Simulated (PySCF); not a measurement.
PySCF input:

```python
from pyscf import gto, scf, dft

mol = gto.M(
    atom='''
    C    -0.01423719   -0.06952151   -1.23419539
    Si    0.00834037    0.17010305    0.73186645
    H    -0.01728263   -1.11287275   -1.56859470
    H    -0.89893486    0.41944684   -1.65979309
    H     0.85959133    0.42084071   -1.68015728
    H    -1.11421076   -0.84675739    1.04684283
    H     1.13949487   -0.84497103    1.02074434
    ''',
    basis='def2-tzvpd',
    charge=-1,
    spin=0,
    verbose=4,
)

mf = dft.RKS(mol, xc='m06l').density_fit(auxbasis='def2-universal-jkfit')
mf.grids.level = 4
mf.conv_tol = 1e-9
mf.max_cycle = 100
mf.max_memory = 1500
mf.kernel()
if not mf.converged:
    mf = mf.newton()
    mf.kernel(mf.make_rdm1())
mf.analyze()
```

Task: What final total energy does it print?

Result: -330.60123 Eh (M06-L/def2-TZVPD).
